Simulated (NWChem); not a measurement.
# SiH3F (SMILES F[SiH3]): SVWN5/6-311G(d,p)

Aim: energy and forces of SiH3F. 

The calculation is run with NWChem 7.3.0.

1 further run of the same task is left out (set aside as unsound or not needed).

## (1) The molecule

SiH3F: 5 atoms, total charge 0, spin state singlet. As SMILES, `F[SiH3]`. Geometry: relaxed at PBE0-D4/def2-TZVP.

Bond lengths: F1–Si2 1.600 Å, Si2–H3 1.482 Å, Si2–H4 1.482 Å, Si2–H5 1.482 Å. Angles: F1–Si2–H3 108.3°, F1–Si2–H4 108.3°, F1–Si2–H5 108.3°, H3–Si2–H4 110.6°, H3–Si2–H5 110.6°, H4–Si2–H5 110.6°.

## (2) Energy and forces at SVWN5/6-311G(d,p)

sp.nw

```
start sp
title "FH3Si gradient"
memory 2200 mb
charge 0

geometry units au noautosym nocenter noautoz
  F  -2.40864492  0.30764741  1.62138501
  Si  0.08182514 -0.03647171 -0.05801459
  H  -0.69504127 -0.36396125 -2.72819761
  H   1.45244350 -2.30149745  0.85340032
  H   1.66390385  2.25519916  0.23319220
end

basis spherical bse
  * library 6-311G**
end

dft
  xc slater vwn_5
  mult 1
  grid xfine
  convergence energy 1e-08
  maxiter 100
  mulliken
  noprint "final vectors analysis"
end

task dft gradient
```

On the command line:

```sh
$ nwchem sp.nw > sp.out
```

Standard output:

```text
Northwest Computational Chemistry Package (NWChem) 7.3.0
             --------------------------------------------------------

           Job information
           ---------------

    nwchem branch   = 7.3.0
    use scalapack   = T
    input           = sp.nw
    prefix          = sp.
    data base       = ./sp.db
    status          = startup
    nproc           =        1

           Memory information
           ------------------

    heap     =     72089596 doubles =      550.0 Mbytes
    stack    =     72089601 doubles =      550.0 Mbytes
    global   =    144179200 doubles =     1100.0 Mbytes (distinct from heap & stack)
    total    =    288358397 doubles =     2200.0 Mbytes
    verify   = yes
    hardfail = no

           Directory information
           ---------------------

  0 permanent = .
  0 scratch   = .

                                NWChem Input Module
                                -------------------

                                  FH3Si gradient
                                  --------------

                             Geometry "geometry" -> ""
                             -------------------------

 Output coordinates in a.u. (scale by  1.000000000 to convert to a.u.)

  No.       Tag          Charge          X              Y              Z
 ---- ---------------- ---------- -------------- -------------- --------------
    1 F                    9.0000    -2.40864492     0.30764741     1.62138501
    2 Si                  14.0000     0.08182514    -0.03647171    -0.05801459
    3 H                    1.0000    -0.69504127    -0.36396125    -2.72819761
    4 H                    1.0000     1.45244350    -2.30149745     0.85340032
    5 H                    1.0000     1.66390385     2.25519916     0.23319220

      Atomic Mass
      -----------

      F                 18.998400
      Si                27.976930
      H                  1.007825

 Effective nuclear repulsion energy (a.u.)      63.0428072941

            Nuclear Dipole moment (a.u.)
            ----------------------------
        X                 Y               Z
 ---------------- ---------------- ----------------
   -18.1109462400     1.8479632100    12.1386557400

            XYZ format geometry
            -------------------
     5
 geometry
 F                    -1.27460009     0.16280001     0.85800006
 Si                    0.04330000    -0.01930000    -0.03070000
 H                    -0.36780003    -0.19260001    -1.44370011
 H                     0.76860006    -1.21790009     0.45160003
 H                     0.88050006     1.19340009     0.12340001

 ==============================================================================
                                internuclear distances
 ------------------------------------------------------------------------------
       center one      |      center two      | atomic units |       a.u.
 ------------------------------------------------------------------------------
    2 Si               |   1 F                |     3.02345  |     3.02345
    3 H                |   2 Si               |     2.80012  |     2.80012
    4 H                |   2 Si               |     2.79993  |     2.79993
    5 H                |   2 Si               |     2.79992  |     2.79992
 ------------------------------------------------------------------------------
                         number of included internuclear distances:          4
 ==============================================================================

 ==============================================================================
                                 internuclear angles
 ------------------------------------------------------------------------------
        center 1       |       center 2       |       center 3       |  degrees
 ------------------------------------------------------------------------------
    1 F                |   2 Si               |   3 H                |   108.33
    1 F                |   2 Si               |   4 H                |   108.33
    1 F                |   2 Si               |   5 H                |   108.33
    3 H                |   2 Si               |   4 H                |   110.59
    3 H                |   2 Si               |   5 H                |   110.59
    4 H                |   2 Si               |   5 H                |   110.59
 ------------------------------------------------------------------------------
                            number of included internuclear angles:          6
 ==============================================================================

 Summary of "ao basis" -> "" (spherical)
 ------------------------------------------------------------------------------
       Tag                 Description            Shells   Functions and Types
 ---------------- ------------------------------  ------  ---------------------
 *                          6-311G**                  on all atoms

                                 NWChem DFT Module
                                 -----------------

                                  FH3Si gradient

                      Basis "ao basis" -> "ao basis" (spherical)
                      -----
  [basis functions not shown]

 Summary of "ao basis" -> "ao basis" (spherical)
 ------------------------------------------------------------------------------
       Tag                 Description            Shells   Functions and Types
 ---------------- ------------------------------  ------  ---------------------
 F                          6-311G**                 8       18   4s3p1d
 Si                         6-311G**                12       26   6s5p1d
 H                          6-311G**                 4        6   3s1p

 Summary of "ao basis" -> "ao basis" (spherical)
 ------------------------------------------------------------------------------
       Tag                 Description            Shells   Functions and Types
 ---------------- ------------------------------  ------  ---------------------
 F                          6-311G**                 8       18   4s3p1d
 Si                         6-311G**                12       26   6s5p1d
 H                          6-311G**                 4        6   3s1p

  Caching 1-el integrals
  itol2e modified to match energy
  convergence criterion.
  tol_rho modified to match energy
  convergence criterion.

            General Information
            -------------------
          SCF calculation type: DFT
          Wavefunction type:  closed shell.
          No. of atoms     :     5
          No. of electrons :    26
           Alpha electrons :    13
            Beta electrons :    13
          Charge           :     0
          Spin multiplicity:     1
          Use of symmetry is: off; symmetry adaption is: off
          Maximum number of iterations: 100
          AO basis - number of functions:    62
                     number of shells:    32
          Convergence on energy requested:  1.00D-08
          Convergence on density requested:  1.00D-05
          Convergence on gradient requested:  5.00D-04

              XC Information
              --------------
                        Slater Exchange Functional  1.000 local
                      VWN V Correlation Functional  1.000 local

             Grid Information
             ----------------
          Grid used for XC integration:  xfine
          Radial quadrature: Mura-Knowles
          Angular quadrature: Lebedev.
          Tag              B.-S. Rad. Rad. Pts. Rad. Cut. Ang. Pts.
          ---              ---------- --------- --------- ---------
          F                   0.50      100           8.0      1454
          Si                  1.10      125           8.0      1454
          H                   0.35      100           9.0      1202
          Grid pruning is: on
          Number of quadrature shells:   525
          Spatial weights used:  Erf1

          Convergence Information
          -----------------------
          Convergence aids based upon iterative change in
          total energy or number of iterations.
          Levelshifting, if invoked, occurs when the
          HOMO/LUMO gap drops below (HL_TOL):  1.00D-02
          DIIS, if invoked, will attempt to extrapolate
          using up to (NFOCK): 10 stored Fock matrices.

                    Damping( 0%)  Levelshifting(0.5)       DIIS
                  --------------- ------------------- ---------------
          dE  on:    start            ASAP                start
          dE off:    2 iters        100 iters           100 iters

      Screening Tolerance Information
      -------------------------------
          Density screening/tol_rho:  1.00D-11
          AO Gaussian exp screening on grid/accAOfunc:  18
          CD Gaussian exp screening on grid/accCDfunc:  20
          XC Gaussian exp screening on grid/accXCfunc:  20
          Schwarz screening/accCoul:  1.00D-09

      Superposition of Atomic Density Guess
      -------------------------------------

 Sum of atomic energies:        -389.74129742

      Non-variational initial energy
      ------------------------------

 Total energy =    -390.069437
 1-e energy   =    -666.268162
 2-e energy   =     213.155919
 HOMO         =      -0.416312
 LUMO         =       0.031277

   Time after variat. SCF:      0.1

     ---------------------------------------------
      Total Density - Mulliken Population Analysis
     ---------------------------------------------

    Atom       Charge   Shell Charges
 -----------   ------   -------------------------------------------------------
    1 F    9     9.61   1.08  0.92  1.22  1.10  2.55  0.85  1.89  0.00
    2 Si  14    12.99   0.79  1.18  0.97  1.02  0.78  0.44  1.95  3.95  0.51  1.04  0.21  0.15
    3 H    1     1.13   0.23  0.58  0.31  0.01
    4 H    1     1.13   0.23  0.58  0.31  0.01
    5 H    1     1.13   0.23  0.58  0.31  0.01
   Time prior to 1st pass:      0.1

 Grid_pts file          = ./sp.gridpts.0
 Record size in doubles =  12289        No. of grid_pts per rec  =   3070
 Max. records in memory =    275        Max. recs in file   = *********

 Grid integrated density:      25.999998322922
 Requested integration accuracy:   0.10E-07

           Memory utilization after 1st SCF pass:
           Heap Space remaining (MW):       35.15            35152132
          Stack Space remaining (MW):       72.09            72089092

   convergence    iter        energy       DeltaE   RMS-Dens  Diis-err    time
 ---------------- ----- ----------------- --------- --------- ---------  ------
 d= 0,ls=0.0,diis     1   -389.3193720505 -4.52D+02  1.84D-02  2.65D+00     0.7
 Grid integrated density:      25.999998263635
 Requested integration accuracy:   0.10E-07
 d= 0,ls=0.0,diis     2   -389.1989849418  1.20D-01  1.71D-02  2.34D+00     1.0
 Grid integrated density:      25.999998287888
 Requested integration accuracy:   0.10E-07
 d= 0,ls=0.0,diis     3   -389.3148487472 -1.16D-01  5.46D-03  1.08D+00     1.4
 Grid integrated density:      25.999998188607
 Requested integration accuracy:   0.10E-07
 d= 0,ls=0.0,diis     4   -389.3887486063 -7.39D-02  1.34D-03  9.31D-03     1.8
 Grid integrated density:      25.999998206280
 Requested integration accuracy:   0.10E-07
 d= 0,ls=0.0,diis     5   -389.3898202678 -1.07D-03  3.96D-04  1.17D-03     2.2
  Resetting Diis
 d= 0,ls=0.0,diis     6   -389.3899370501 -1.17D-04  4.75D-05  5.18D-05     2.6
 d= 0,ls=0.0,diis     7   -389.3899411235 -4.07D-06  2.10D-05  9.96D-07     3.0
 d= 0,ls=0.0,diis     8   -389.3899409161  2.07D-07  1.29D-05  4.05D-06     3.4
 d= 0,ls=0.0,diis     9   -389.3899412041 -2.88D-07  1.49D-06  8.93D-09     3.8
 d= 0,ls=0.0,diis    10   -389.3899412054 -1.35D-09  2.99D-07  1.64D-09     4.2

         Total DFT energy =     -389.389941205415
      One electron energy =     -667.793724921188
           Coulomb energy =      246.003663135277
    Exchange-Corr. energy =      -30.642686713632
 Nuclear repulsion energy =       63.042807294127

 Numeric. integr. density =       26.000000002040

     Total iterative time =      4.1s

     ---------------------------------------------
      Total Density - Mulliken Population Analysis
     ---------------------------------------------

    Atom       Charge   Shell Charges
 -----------   ------   -------------------------------------------------------
    1 F    9     9.38   1.07  0.93  1.20  1.06  2.29  0.90  1.92  0.00
    2 Si  14    13.33   0.78  1.19  0.93  1.05  0.87  0.37  1.98  3.87  0.72  1.19  0.16  0.22
    3 H    1     1.10   0.24  0.55  0.29  0.01
    4 H    1     1.10   0.24  0.56  0.29  0.01
    5 H    1     1.10   0.24  0.56  0.29  0.01

     -------------------------------------------
      Total Density - Lowdin Population Analysis
     -------------------------------------------

    Atom       Charge   Shell Charges
 -----------   ------   -------------------------------------------------------
    1 F    9     9.22   1.02  0.96  1.20  0.99  2.31  0.79  1.94  0.00
    2 Si  14    13.39   0.90  1.09  0.93  1.02  0.56  0.40  2.17  3.51  0.86  1.15  0.50  0.31
    3 H    1     1.13   0.25  0.52  0.33  0.03
    4 H    1     1.13   0.25  0.52  0.33  0.03
    5 H    1     1.13   0.25  0.52  0.33  0.03

 center of mass
 --------------
 x =  -0.82063823 y =   0.08822155 z =   0.55053716

 moments of inertia (a.u.)
 ------------------
          55.218531851481           9.873955068164          48.187673576003
           9.873955068164         125.314278077473          -6.658747331109
          48.187673576003          -6.658747331109          94.183297289753

     Multipole analysis of the density
     ---------------------------------

     L   x y z        total         alpha         beta         nuclear
     -   - - -        -----         -----         ----         -------
     0   0 0 0     -0.000000    -13.000000    -13.000000     26.000000

     1   1 0 0      0.468699      9.289823      9.289823    -18.110946
     1   0 1 0     -0.064711     -0.956337     -0.956337      1.847963
     1   0 0 1     -0.315969     -6.227312     -6.227312     12.138656

     2   2 0 0    -15.912893    -36.791006    -36.791006     57.669119
     2   1 1 0      0.149769      3.099031      3.099031     -6.048293
     2   1 0 1      0.787021     16.238906     16.238906    -31.690791
     2   0 2 0    -14.762780    -13.074253    -13.074253     11.385727
     2   0 1 1     -0.100797     -2.087254     -2.087254      4.073711
     2   0 0 2    -15.273687    -23.603272    -23.603272     31.932857

            General Information
            -------------------
          SCF calculation type: DFT
          Wavefunction type:  closed shell.
          No. of atoms     :     5
          No. of electrons :    26
           Alpha electrons :    13
            Beta electrons :    13
          Charge           :     0
          Spin multiplicity:     1
          Use of symmetry is: off; symmetry adaption is: off
          Maximum number of iterations: 100
          AO basis - number of functions:    62
                     number of shells:    32
          Convergence on energy requested:  1.00D-08
          Convergence on density requested:  1.00D-05
          Convergence on gradient requested:  5.00D-04

              XC Information
              --------------
                        Slater Exchange Functional  1.000 local
                      VWN V Correlation Functional  1.000 local

             Grid Information
             ----------------
          Grid used for XC integration:  xfine
          Radial quadrature: Mura-Knowles
          Angular quadrature: Lebedev.
          Tag              B.-S. Rad. Rad. Pts. Rad. Cut. Ang. Pts.
          ---              ---------- --------- --------- ---------
          F                   0.50      100           8.0      1454
          Si                  1.10      125           8.0      1454
          H                   0.35      100           9.0      1202
          Grid pruning is: on
          Number of quadrature shells:   525
          Spatial weights used:  Erf1

          Convergence Information
          -----------------------
          Convergence aids based upon iterative change in
          total energy or number of iterations.
          Levelshifting, if invoked, occurs when the
          HOMO/LUMO gap drops below (HL_TOL):  1.00D-02
          DIIS, if invoked, will attempt to extrapolate
          using up to (NFOCK): 10 stored Fock matrices.

                    Damping( 0%)  Levelshifting(0.5)       DIIS
                  --------------- ------------------- ---------------
          dE  on:    start            ASAP                start
          dE off:    2 iters        100 iters           100 iters

      Screening Tolerance Information
      -------------------------------
          Density screening/tol_rho:  1.00D-11
          AO Gaussian exp screening on grid/accAOfunc:  18
          CD Gaussian exp screening on grid/accCDfunc:  20
          XC Gaussian exp screening on grid/accXCfunc:  20
          Schwarz screening/accCoul:  1.00D-09

                            NWChem DFT Gradient Module
                            --------------------------

                                  FH3Si gradient

  charge          =   0.00
  wavefunction    = closed shell

                         DFT ENERGY GRADIENTS

    atom               coordinates                        gradient
                 x          y          z           x          y          z
   1 F      -2.408645   0.307647   1.621385    0.008621  -0.001193  -0.005815
   2 Si      0.081825  -0.036472  -0.058015   -0.002468   0.000353   0.001707
   3 H      -0.695041  -0.363961  -2.728198    0.000427   0.000653   0.004956
   4 H       1.452444  -2.301497   0.853400   -0.003115   0.003864  -0.000938
   5 H       1.663904   2.255199   0.233192   -0.003465  -0.003677   0.000089

                 ----------------------------------------
                 |  Time  |  1-e(secs)   |  2-e(secs)   |
                 ----------------------------------------
                 |  CPU   |       0.00   |       0.89   |
                 ----------------------------------------
                 |  WALL  |       0.00   |       0.89   |
                 ----------------------------------------

 Task  times  cpu:        5.7s     wall:        5.7s
 Total times  cpu:        5.7s     wall:        5.7s
```

It took 6.3 s on 1 thread of Intel Xeon Platinum 8559C (Emerald Rapids), shared host; peak memory 0.13 GiB.

## (3) What came out

Level: SVWN5/6-311G**.

```
                quantity          value
            total energy  -389.38994 Eh
           dipole moment         1.45 D
largest force on an atom     0.538 eV/Å
```

**Reading.** The largest force is 0.54 eV/Å: the shape isn't a stationary point for this species at this level.
